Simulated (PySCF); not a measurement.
Two-photon absorption: butyl methyl sulfide, C$_{5}$H$_{12}$S

Geometry:
| atom | x (Å) | y (Å) | z (Å) |
| --- | --- | --- | --- |
| C1 | -2.226 | 1.366 | -0.523 |
| C2 | -1.373 | 0.190 | -0.076 |
| C3 | -0.361 | -0.251 | -1.123 |
| C4 | 0.535 | -1.400 | -0.681 |
| S5 | 1.600 | -1.059 | 0.750 |
| C6 | 2.744 | 0.134 | 0.028 |
| H7 | -2.796 | 1.128 | -1.436 |
| H8 | -2.950 | 1.659 | 0.253 |
| H9 | -1.604 | 2.248 | -0.745 |
| H10 | -0.831 | 0.442 | 0.851 |
| H11 | -2.021 | -0.667 | 0.181 |
| H12 | -0.888 | -0.564 | -2.042 |
| H13 | 0.261 | 0.611 | -1.421 |
| H14 | -0.074 | -2.263 | -0.365 |
| H15 | 1.171 | -1.747 | -1.512 |
| H16 | 3.514 | 0.335 | 0.785 |
| H17 | 2.254 | 1.085 | -0.227 |
| H18 | 3.236 | -0.277 | -0.868 |

Computed, not measured: TDDFT CAM-B3LYP/aug-cc-pVDZ excited states, vertical, gas phase in PySCF 2.14.0. Geometry: PBE0-D3(BJ)/def2-SVP.

(1) How strongly do the lowest singlets absorb one photon, and two photons of half the energy?

Results:

(1) δ for parallel linear polarisation; σ at the peak of a Lorentzian of half width 0.1 eV, single beam; Ω is circular over linear.
| state | E (eV) | f | photon λ (nm) | δ (au) | σ (GM) | Ω | main |
| --- | --- | --- | --- | --- | --- | --- | --- |
| S1 | 5.35 | 0.001 | 463 | 24.2 | 0.25 | 1.28 | HOMO→LUMO 0.39, HOMO→LUMO+1 0.27 |
| S2 | 5.64 | 0.015 | 439 | 105 | 1.23 | 1.21 | HOMO→LUMO 0.32, HOMO→LUMO+2 0.19 |
| S3 | 6.02 | 0.033 | 412 | 28.2 | 0.37 | 1.20 | HOMO→LUMO+3 0.46, HOMO→LUMO+2 0.17 |
| S4 | 6.29 | 0.012 | 394 | 107 | 1.55 | 0.78 | HOMO→LUMO+2 0.38, HOMO→LUMO+5 0.18 |
| S5 | 6.49 | 0.004 | 382 | 49.3 | 0.76 | 0.92 | HOMO→LUMO+1 0.47, HOMO→LUMO+12 0.16 |
| S6 | 6.64 | 0.002 | 374 | 35.7 | 0.58 | 0.82 | HOMO→LUMO+8 0.22, HOMO→LUMO+3 0.22 |

Among these, the strongest one-photon state is S3, the strongest two-photon state S4, with a dipole change of 7.5 D (relaxed, norm of the difference vector).

Run time: a run of the PySCF calculation behind this (18 atoms in its input) needed 81 s on one thread of Intel Xeon Platinum 8259CL. The host was shared with other jobs, which can slow a run.
